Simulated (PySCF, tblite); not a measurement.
# C₈H₆F₃+: Lewis adducts

Wanted: Lewis adducts for C₈H₆F₃+ (`[CH2+]c1cccc(C(F)(F)F)c1`).

Programs: tblite 0.8.0 and PySCF 2.14.0, with routines of our own; each step states its level. All values are computed. Atoms count from 0.

1 further run of the same task is left out (for a known fault of the program).

## Step 1: The starting structure

17 atoms, charge 1, multiplicity 1; geometry from: start built from the parent or by distance geometry.

## Step 2: Optimising the geometry with GFN2-xTB

Job settings and geometry (Å):

```
{"job": {"kind": "relax", "xc": "GFN2-xTB", "basis": "xTB"}, "charge": 1, "multiplicity": 1}
C      2.556700    -1.142900     0.364800
C      1.360100    -0.301700     0.094000
C      1.537000     1.017800    -0.261400
C      0.395500     1.833300    -0.532300
C     -0.884900     1.277400    -0.365000
C     -1.063300    -0.056700     0.005900
C     -2.432000    -0.643100     0.129600
F     -2.842100    -1.221900    -1.011100
F     -3.375800     0.263800     0.462900
F     -2.522900    -1.619100     1.102000
C      0.078700    -0.849500     0.244900
H      3.526200    -0.727800     0.263700
H      2.413700    -2.169300     0.683900
H      2.517100     1.459800    -0.384500
H      0.516300     2.873300    -0.811100
H     -1.754800     1.911800    -0.554600
H     -0.039400    -1.881000     0.548500
```

Run with:

```
> OMP_NUM_THREADS=1 python redox_run.py task.json out
```

This one command runs all jobs of the session in turn.

What it wrote:

```text
step      E/eV     max force
  0    -920.96310    4.994
  1    -921.38312    1.616
  2    -921.44015    0.470
  3    -921.45248    0.380
  4    -921.46817    0.223
  5    -921.47251    0.185
  6    -921.47658    0.159
  7    -921.47865    0.115
  8    -921.48022    0.085
  9    -921.48120    0.072
 10    -921.48176    0.053
 11    -921.48198    0.033
 12    -921.48207    0.019
 13    -921.48213    0.014
 14    -921.48217    0.014
 15    -921.48220    0.014
 16    -921.48222    0.011
 17    -921.48223    0.010
```

Relaxation path:

| step | energy from step 0 (eV) | largest force (eV/Å) |
| --- | --- | --- |
| 0 | 0.0000 | 4.9938 |
| 1 | -0.4200 | 1.6163 |
| 2 | -0.4770 | 0.4698 |
| 3 | -0.4894 | 0.3801 |
| 4 | -0.5051 | 0.2233 |
| 5 | -0.5094 | 0.1845 |
| 6 | -0.5135 | 0.1585 |
| 7 | -0.5155 | 0.1146 |
| 8 | -0.5171 | 0.0849 |
| 9 | -0.5181 | 0.0717 |
| 10 | -0.5187 | 0.0532 |
| 11 | -0.5189 | 0.0329 |
| 12 | -0.5190 | 0.0186 |
| 13 | -0.5190 | 0.0142 |
| 14 | -0.5191 | 0.0142 |
| 15 | -0.5191 | 0.0137 |
| 16 | -0.5191 | 0.0114 |
| 17 | -0.5191 | 0.0100 |

Distances of close pairs at the start and the end, largest changes first:

| bond | before (Å) | after (Å) | change (Å) |
| --- | --- | --- | --- |
| C0–C1 | 1.488 | 1.367 | -0.121 |
| C1–C2 | 1.378 | 1.437 | +0.059 |
| C2–C3 | 1.429 | 1.372 | -0.056 |
| C6–F9 | 1.381 | 1.332 | -0.049 |
| C5–C10 | 1.411 | 1.371 | -0.039 |
| C1–C10 | 1.402 | 1.437 | +0.035 |
| C5–C6 | 1.494 | 1.525 | +0.031 |
| C0–H11 | 1.059 | 1.082 | +0.022 |

The final coordinates are the input of the step that follows.

## Step 3: Harmonic vibrations with GFN2-xTB

Job settings and geometry (Å):

```
{"job": {"kind": "ir", "xc": "GFN2-xTB", "basis": "xTB"}, "charge": 1, "multiplicity": 1}
C      2.479588    -1.104127     0.359416
C      1.381975    -0.327464     0.115044
C      1.520484     1.047364    -0.280964
C      0.409416     1.818575    -0.513855
C     -0.867959     1.269560    -0.368612
C     -1.031339    -0.071748     0.017640
C     -2.435596    -0.653556     0.143298
F     -2.808711    -1.209133    -1.012380
F     -3.325137     0.283717     0.453401
F     -2.479442    -1.599361     1.079827
C      0.058484    -0.869646     0.255355
H      3.482935    -0.712422     0.257602
H      2.385889    -2.137916     0.664728
H      2.513808     1.459784    -0.388077
H      0.511142     2.852309    -0.809632
H     -1.744468     1.880331    -0.546567
H     -0.065066    -1.902205     0.553958
```

What it wrote:

```text
mode    cm-1     km/mol
  1       7.4      0.13
  2     103.6      0.04
  3     137.7      6.47
  4     152.6      2.65
  5     255.5      0.42
  6     302.9     12.95
  7     330.4      1.92
  8     340.9      0.45
  9     398.0      8.82
 10     436.6      7.06
 11     502.2      0.14
 12     505.7      2.84
 13     526.0      3.41
 14     582.9      9.08
 15     599.4     33.36
 16     615.9     33.59
 17     710.6      8.27
 18     794.9     15.40
 19     858.2      2.76
 20     897.7      8.79
 21     924.0      0.31
 22     933.9     15.41
 23     939.0      2.49
 24     960.4     29.23
 25     962.3      8.81
 26    1058.3    115.56
 27    1077.8    287.41
 28    1106.2    137.48
 29    1127.0     65.05
 30    1169.1     33.63
 31    1187.2    200.98
 32    1234.7      4.54
 33    1301.4     84.96
 34    1341.9      6.43
 35    1374.6     10.59
 36    1426.0     85.49
 37    1500.1      0.11
 38    1530.1     15.38
 39    1584.0    200.77
 40    3058.5     66.10
 41    3068.3     24.60
 42    3075.1     13.29
 43    3084.0      7.73
 44    3096.1     13.35
 45    3101.6     18.21
ZPE 300.744  H(298)-E 329.204  G(298)-E 207.274 kJ/mol  S 408.96 J/(mol K)
```

Which atoms move in the most intense modes:

| cm⁻¹ | km/mol | atoms |
| --- | --- | --- |
| 1058 | 115.6 | C6 32 %, C4 13 %, H16 12 % |
| 1078 | 287.4 | C6 69 %, F7 13 % |
| 1106 | 137.5 | C6 39 %, H15 14 %, H13 13 %, F8 12 % |
| 1187 | 201.0 | C6 34 %, H16 21 %, C5 16 %, H14 13 % |
| 1301 | 85.0 | H12 24 %, C1 14 %, H11 14 % |
| 1426 | 85.5 | C3 35 %, C5 24 %, C4 13 %, C10 12 % |
| 1584 | 200.8 | C10 22 %, C5 20 %, C2 17 %, C3 16 % |
| 3058 | 66.1 | H12 49 %, H11 45 % |

## Step 4: Geometry optimisation at PBE0-D3(BJ)/def2-SVP

Settings changed since step 3:

```diff
@@ -1,2 +1,2 @@
-{"job": {"kind": "ir", "xc": "GFN2-xTB", "basis": "xTB"}, "charge": 1, "multiplicity": 1}
+{"job": {"xc": "PBE0", "basis": "def2-SVP", "d3": "d3bj", "grid": 1, "kind": "geom"}, "charge": 1, "multiplicity": 1}
 C      2.479588    -1.104127     0.359416
```

What it wrote:

```text
step   0  E = -606.60526709  max force = 0.012882
step   1  E = -606.60665222  max force = 0.005185
step   2  E = -606.60672390  max force = 0.001444
step   3  E = -606.60675401  max force = 0.001653
step   4  E = -606.60675755  max force = 0.001204
step   5  E = -606.60676829  max force = 0.000397
optimisation converged
```

It took 1.9 min on 1 thread of Arm Neoverse V1, shared host; peak memory 0.78 GiB.

The steps of the relaxation:

| step | energy from step 0 (eV) | largest force component (eV/Å) |
| --- | --- | --- |
| 0 | 0.0000 | 0.6624 |
| 1 | -0.0377 | 0.2666 |
| 2 | -0.0396 | 0.0743 |
| 3 | -0.0405 | 0.0850 |
| 4 | -0.0406 | 0.0619 |
| 5 | -0.0408 | 0.0204 |

Distances of close pairs at the start and the end, largest changes first:

| bond | before (Å) | after (Å) | change (Å) |
| --- | --- | --- | --- |
| C0–H11 | 1.082 | 1.095 | +0.013 |
| C0–H12 | 1.082 | 1.095 | +0.013 |
| C2–H13 | 1.081 | 1.093 | +0.012 |
| C3–H14 | 1.080 | 1.092 | +0.012 |
| C4–H15 | 1.083 | 1.095 | +0.012 |
| C10–H16 | 1.082 | 1.093 | +0.011 |
| C6–F7 | 1.335 | 1.326 | -0.009 |
| C3–C4 | 1.398 | 1.405 | +0.007 |

Where it ended (Å):

| atom | x (Å) | y (Å) | z (Å) |
| --- | --- | --- | --- |
| C0 | 2.4829 | -1.0886 | 0.3698 |
| C1 | 1.3762 | -0.3148 | 0.1303 |
| C2 | 1.5223 | 1.0635 | -0.2536 |
| C3 | 0.4038 | 1.8295 | -0.4895 |
| C4 | -0.8697 | 1.2512 | -0.3564 |
| C5 | -1.0422 | -0.0990 | 0.0118 |
| C6 | -2.4434 | -0.6780 | 0.1013 |
| F7 | -2.8797 | -0.9885 | -1.1123 |
| F8 | -3.2711 | 0.2121 | 0.6320 |
| F9 | -2.4454 | -1.7745 | 0.8486 |
| C10 | 0.0605 | -0.8790 | 0.2621 |
| H11 | 3.4947 | -0.6807 | 0.2709 |
| H12 | 2.3897 | -2.1393 | 0.6652 |
| H13 | 2.5249 | 1.4880 | -0.3511 |
| H14 | 0.4954 | 2.8789 | -0.7755 |
| H15 | -1.7578 | 1.8654 | -0.5357 |
| H16 | -0.0562 | -1.9234 | 0.5622 |

| at the end point | value |
| --- | --- |
| point group (found at 0.08 Å tolerance) | C1 |
| rotational constants (GHz, main isotopes) | 2.157, 0.761, 0.624 |

## Step 5: Geometry optimisation with GFN2-xTB

This step treats CH3−, `[CH3-]`.

Job settings and geometry (Å):

```
{"job": {"kind": "relax", "xc": "GFN2-xTB", "basis": "xTB"}, "charge": -1, "multiplicity": 1}
C      0.027200     0.007900     0.267000
H      1.023800    -0.155000    -0.116000
H     -0.617000    -0.825100    -0.083400
H     -0.413600     0.981800    -0.113400
```

What it wrote:

```text
step      E/eV     max force
  0    -101.02231    2.180
  1    -101.10069    1.383
  2    -101.16277    0.484
  3    -101.17135    0.432
  4    -101.17814    0.217
  5    -101.18012    0.077
  6    -101.18028    0.037
  7    -101.18031    0.011
  8    -101.18032    0.006
```

Along the way:

| step | energy from step 0 (eV) | largest force (eV/Å) |
| --- | --- | --- |
| 0 | 0.0000 | 2.1802 |
| 1 | -0.0784 | 1.3834 |
| 2 | -0.1405 | 0.4838 |
| 3 | -0.1490 | 0.4321 |
| 4 | -0.1558 | 0.2173 |
| 5 | -0.1578 | 0.0771 |
| 6 | -0.1580 | 0.0373 |
| 7 | -0.1580 | 0.0106 |
| 8 | -0.1580 | 0.0057 |

Close pairs (by a distance rule), those that changed most:

| bond | before (Å) | after (Å) | change (Å) |
| --- | --- | --- | --- |
| C0–H1 | 1.080 | 1.146 | +0.066 |
| C0–H2 | 1.110 | 1.146 | +0.036 |
| C0–H3 | 1.135 | 1.146 | +0.011 |

The end geometry stands in the next job.

## Step 6: Infrared spectrum with GFN2-xTB

Job settings and geometry (Å):

```
{"job": {"kind": "ir", "xc": "GFN2-xTB", "basis": "xTB"}, "charge": -1, "multiplicity": 1}
C      0.011892     0.008874     0.369951
H      1.020904    -0.134785    -0.154118
H     -0.622212    -0.813711    -0.114189
H     -0.390116     0.949167    -0.147352
```

What it wrote:

```text
mode    cm-1     km/mol
  1    1317.2     37.16
  2    1605.1     87.76
  3    1605.7     87.93
  4    2337.7   1009.11
  5    2337.9   1008.14
  6    2465.8     84.13
ZPE 69.799  H(298)-E 79.759  G(298)-E 22.021 kJ/mol  S 193.66 J/(mol K)
```

The strongest bands and the atoms that carry them (share of the mass-weighted mode):

| cm⁻¹ | km/mol | atoms |
| --- | --- | --- |
| 1317 | 37.2 | H3 27 %, H1 27 %, H2 27 %, C0 18 % |
| 1605 | 87.8 | H3 43 %, H1 39 %, H2 10 % |
| 1606 | 87.9 | H2 52 %, H1 23 %, H3 19 % |
| 2338 | 1009.1 | H1 56 %, H3 32 % |
| 2338 | 1008.1 | H2 57 %, H3 30 % |
| 2466 | 84.1 | H2 33 %, H3 33 %, H1 33 % |

## Step 7: Optimising the geometry at PBE0-D3(BJ)/def2-SVP

This step treats CH₃−, `[CH3-]`.

Job settings and geometry (Å):

```
{"job": {"xc": "PBE0", "basis": "def2-SVP", "d3": "d3bj", "grid": 1, "kind": "geom"}, "charge": -1, "multiplicity": 1}
C      0.011892     0.008874     0.369951
H      1.020904    -0.134785    -0.154118
H     -0.622212    -0.813711    -0.114189
H     -0.390116     0.949167    -0.147352
```

What it wrote:

```text
step   0  E = -39.71917429  max force = 0.007721
step   1  E = -39.71963117  max force = 0.003865
step   2  E = -39.71968609  max force = 0.002030
step   3  E = -39.71969900  max force = 0.000015
optimisation converged
```

Wall time 0.72 s (1 thread of Arm Neoverse V1, shared host).

Along the way:

| step | energy from step 0 (eV) | largest force component (eV/Å) |
| --- | --- | --- |
| 0 | 0.0000 | 0.3970 |
| 1 | -0.0124 | 0.1987 |
| 2 | -0.0139 | 0.1044 |
| 3 | -0.0143 | 0.0008 |

Close pairs (by a distance rule), those that changed most:

| bond | before (Å) | after (Å) | change (Å) |
| --- | --- | --- | --- |
| C0–H1 | 1.146 | 1.135 | -0.011 |
| C0–H3 | 1.146 | 1.135 | -0.011 |
| C0–H2 | 1.146 | 1.135 | -0.010 |

Where it ended (Å):

```
C     0.01239    0.00910    0.38963
H     0.98355    0.20159   -0.16631
H    -0.31311   -0.95011   -0.12341
H    -0.66245    0.74900   -0.14553
```

| at the end point | value |
| --- | --- |
| point group (found at 0.08 Å tolerance) | C3v |
| rotational constants (GHz, main isotopes) | 228.9, 228.9, 166.6 |

## Step 8: Relaxing the molecule with GFN2-xTB

This step treats H₂O, `O`.

Job settings and geometry (Å):

```
{"job": {"kind": "relax", "xc": "GFN2-xTB", "basis": "xTB"}, "charge": 0, "multiplicity": 1}
O      0.010300     0.380100    -0.005300
H     -0.805800    -0.186600    -0.023000
H      0.818500    -0.198500     0.003200
```

What it wrote:

```text
step      E/eV     max force
  0    -137.91774    1.505
  1    -137.96741    0.342
  2    -137.97109    0.276
  3    -137.97626    0.135
  4    -137.97654    0.017
  5    -137.97654    0.001
```

Along the way:

| step | energy from step 0 (eV) | largest force (eV/Å) |
| --- | --- | --- |
| 0 | 0.0000 | 1.5045 |
| 1 | -0.0497 | 0.3418 |
| 2 | -0.0533 | 0.2760 |
| 3 | -0.0585 | 0.1350 |
| 4 | -0.0588 | 0.0170 |
| 5 | -0.0588 | 0.0014 |

Distances of close pairs at the start and the end, largest changes first:

| bond | before (Å) | after (Å) | change (Å) |
| --- | --- | --- | --- |
| O0–H2 | 0.994 | 0.959 | -0.035 |
| O0–H1 | 0.994 | 0.959 | -0.035 |

The final coordinates are the input of the step that follows.

## Step 9: Harmonic vibrations with GFN2-xTB

Job settings and geometry (Å):

```
{"job": {"kind": "ir", "xc": "GFN2-xTB", "basis": "xTB"}, "charge": 0, "multiplicity": 1}
O      0.010365     0.377659    -0.005300
H     -0.765734    -0.185763    -0.022359
H      0.778330    -0.196972     0.002552
```

What it wrote:

```text
mode    cm-1     km/mol
  1    1539.4    133.26
  2    3643.6      6.77
  3    3651.9     16.45
ZPE 52.844  H(298)-E 62.771  G(298)-E 6.537 kJ/mol  S 188.61 J/(mol K)
```

Which atoms move in the most intense modes:

| cm⁻¹ | km/mol | atoms |
| --- | --- | --- |
| 1539 | 133.3 | H2 46 %, H1 46 % |
| 3644 | 6.8 | H1 50 %, H2 47 % |
| 3652 | 16.4 | H2 48 %, H1 45 % |

## Step 10: Relaxing the molecule at PBE0-D3(BJ)/def2-SVP

This step treats H2O, `O`.

Job settings and geometry (Å):

```
{"job": {"xc": "PBE0", "basis": "def2-SVP", "d3": "d3bj", "grid": 1, "kind": "geom"}, "charge": 0, "multiplicity": 1}
O      0.010365     0.377659    -0.005300
H     -0.765734    -0.185763    -0.022359
H      0.778330    -0.196972     0.002552
```

What it wrote:

```text
step   0  E = -76.27620724  max force = 0.010987
step   1  E = -76.27660809  max force = 0.000966
step   2  E = -76.27660992  max force = 0.000193
optimisation converged
```

Wall time 0.39 s (1 thread of Arm Neoverse V1, shared host).

The steps of the relaxation:

| step | energy from step 0 (eV) | largest force component (eV/Å) |
| --- | --- | --- |
| 0 | 0.0000 | 0.5650 |
| 1 | -0.0109 | 0.0497 |
| 2 | -0.0110 | 0.0099 |

Distances of close pairs at the start and the end, largest changes first:

| bond | before (Å) | after (Å) | change (Å) |
| --- | --- | --- | --- |
| O0–H2 | 0.959 | 0.963 | +0.004 |
| O0–H1 | 0.959 | 0.963 | +0.004 |

Final coordinates:

```
O     0.0103    0.3972   -0.0050
H    -0.7439   -0.1968    0.0686
H     0.7565   -0.2055   -0.0887
```

| at the end point | value |
| --- | --- |
| point group (found at 0.08 Å tolerance) | C2v |
| rotational constants (GHz, main isotopes) | 788.7, 440.7, 282.7 |
| dipole moment (D) | 2.03 |

## Step 11: Single point (C₈H₆F₃+): wB97X-D3(BJ)/ma-def2-SVP

Geometry: PBE0-D3(BJ)/def2-SVP.

Job settings and geometry (Å):

```
{"job": {"kind": "sp", "xc": "wB97X", "basis": "ma-def2-SVP", "d3": "d3bj", "grid": 2}, "charge": 1, "multiplicity": 1}
C      2.482912    -1.088574     0.369808
C      1.376153    -0.314811     0.130266
C      1.522319     1.063533    -0.253561
C      0.403810     1.829484    -0.489472
C     -0.869657     1.251233    -0.356403
C     -1.042190    -0.098958     0.011805
C     -2.443356    -0.678039     0.101312
F     -2.879740    -0.988459    -1.112251
F     -3.271147     0.212055     0.631996
F     -2.445401    -1.774496     0.848631
C      0.060475    -0.879015     0.262102
H      3.494683    -0.680724     0.270942
H      2.389727    -2.139290     0.665224
H      2.524947     1.487993    -0.351083
H      0.495432     2.878933    -0.775460
H     -1.757772     1.865377    -0.535750
H     -0.056196    -1.923445     0.562217
```

What it wrote:

```text
coarse grid: 15672 points
cycle   1  E = -607.1324237005  dE =  2.720e+00  |g| = 9.569e-01  |ddm| = 1.006e+01
cycle   2  E = -607.1860432663  dE = -5.362e-02  |g| = 9.514e-01  |ddm| = 4.060e+00
cycle   3  E = -607.3291411615  dE = -1.431e-01  |g| = 8.515e-02  |ddm| = 2.327e+00
cycle   4  E = -607.3305998382  dE = -1.459e-03  |g| = 2.919e-02  |ddm| = 3.797e-01
cycle   5  E = -607.3308284581  dE = -2.286e-04  |g| = 9.479e-03  |ddm| = 1.099e-01
cycle   6  E = -607.3308543818  dE = -2.592e-05  |g| = 2.625e-03  |ddm| = 2.555e-02
cycle   7  E = -607.3308580164  dE = -3.635e-06  |g| = 1.069e-03  |ddm| = 1.057e-02
final grid: 156712 points
cycle   8  E = -607.4152447953  dE = -3.207e-05  |g| = 4.693e-03  |ddm| = 1.310e-01
cycle   9  E = -607.4152455965  dE = -8.011e-07  |g| = 4.354e-03  |ddm| = 1.758e-02
cycle  10  E = -607.4152485038  dE = -2.907e-06  |g| = 4.071e-04  |ddm| = 7.722e-03
cycle  11  E = -607.4152485492  dE = -4.547e-08  |g| = 1.547e-04  |ddm| = 1.663e-03
cycle  12  E = -607.4152485601  dE = -1.084e-08  |g| = 5.685e-05  |ddm| = 7.756e-04
cycle  13  E = -607.4152485621  dE = -1.979e-09  |g| = 2.845e-05  |ddm| = 2.011e-04
converged SCF energy = -607.4152485621
```

It took 23 s on 1 thread of Arm Neoverse V1, shared host; peak memory 1.1 GiB.

## Step 12: Geometry optimisation with GFN2-xTB

This step treats C8H7F3, `Cc1cccc(C(F)(F)F)c1`.

Job settings and geometry (Å):

```
{"job": {"kind": "relax", "xc": "GFN2-xTB", "basis": "xTB"}, "charge": 0, "multiplicity": 1}
C      2.499200    -1.094700     0.364500
C      1.365400    -0.306200     0.107300
C      1.539800     1.055900    -0.250400
C      0.401300     1.844100    -0.510100
C     -0.872900     1.247400    -0.345100
C     -1.053200    -0.100700     0.003000
C     -2.442900    -0.672200     0.090300
F     -2.868300    -0.979400    -1.107200
F     -3.262100     0.205200     0.630800
F     -2.454800    -1.777200     0.853900
C      0.053600    -0.883000     0.255200
H      3.486200    -0.687400     0.270800
H      2.378600    -2.136900     0.681800
H      2.532400     1.486100    -0.360000
H      0.488000     2.895900    -0.775000
H     -1.764100     1.867300    -0.514700
H     -0.055000    -1.917300     0.565200
H      2.626400    -1.330600    -0.701700
```

What it wrote:

```text
step      E/eV     max force
  0    -948.30509    4.631
  1    -948.89825    2.498
  2    -949.27001    2.208
  3    -949.54353    1.376
  4    -949.62765    0.773
  5    -949.67731    0.577
  6    -949.69343    0.523
  7    -949.71119    0.401
  8    -949.72225    0.357
  9    -949.73298    0.256
 10    -949.74067    0.240
 11    -949.74708    0.184
 12    -949.75149    0.135
 13    -949.75416    0.114
 14    -949.75586    0.124
 15    -949.75741    0.097
 16    -949.75908    0.092
 17    -949.76073    0.101
 18    -949.76221    0.093
 19    -949.76353    0.076
 20    -949.76489    0.101
 21    -949.76647    0.119
 22    -949.76835    0.116
 23    -949.77045    0.126
 24    -949.77241    0.103
 25    -949.77378    0.071
 26    -949.77452    0.049
 27    -949.77493    0.055
 28    -949.77525    0.040
 29    -949.77552    0.042
 30    -949.77572    0.029
 31    -949.77585    0.026
 32    -949.77597    0.025
 33    -949.77613    0.031
 34    -949.77633    0.036
 35    -949.77649    0.028
 36    -949.77658    0.016
 37    -949.77662    0.014
 38    -949.77665    0.012
 39    -949.77666    0.011
 40    -949.77668    0.010
 41    -949.77668    0.008
```

Along the way: (not every step is listed)

| step | energy from step 0 (eV) | largest force (eV/Å) |
| --- | --- | --- |
| 0 | 0.0000 | 4.6314 |
| 1 | -0.5932 | 2.4982 |
| 2 | -0.9649 | 2.2079 |
| 3 | -1.2384 | 1.3757 |
| 4 | -1.3226 | 0.7732 |
| 5 | -1.3722 | 0.5769 |
| 6 | -1.3883 | 0.5230 |
| 7 | -1.4061 | 0.4006 |
| 8 | -1.4172 | 0.3568 |
| 10 | -1.4356 | 0.2398 |
| 12 | -1.4464 | 0.1348 |
| 14 | -1.4508 | 0.1244 |
| 16 | -1.4540 | 0.0918 |
| 18 | -1.4571 | 0.0927 |
| 20 | -1.4598 | 0.1011 |
| 22 | -1.4633 | 0.1158 |
| 24 | -1.4673 | 0.1032 |
| 26 | -1.4694 | 0.0488 |
| 28 | -1.4702 | 0.0398 |
| 30 | -1.4706 | 0.0287 |
| 32 | -1.4709 | 0.0254 |
| 34 | -1.4712 | 0.0361 |
| 36 | -1.4715 | 0.0164 |
| 37 | -1.4715 | 0.0139 |
| 38 | -1.4716 | 0.0118 |
| 39 | -1.4716 | 0.0114 |
| 40 | -1.4716 | 0.0101 |
| 41 | -1.4716 | 0.0083 |

Close pairs (by a distance rule), those that changed most:

| bond | before (Å) | after (Å) | change (Å) |
| --- | --- | --- | --- |
| C0–C1 | 1.405 | 1.497 | +0.092 |
| C1–C10 | 1.441 | 1.389 | -0.052 |
| C6–F7 | 1.307 | 1.350 | +0.043 |
| C3–C4 | 1.417 | 1.383 | -0.033 |
| C1–C2 | 1.419 | 1.390 | -0.029 |
| C6–F8 | 1.316 | 1.343 | +0.027 |
| C2–C3 | 1.409 | 1.384 | -0.025 |
| C4–H15 | 1.099 | 1.079 | -0.020 |

The end geometry stands in the next job.

(Continued in part 2 of 4.)
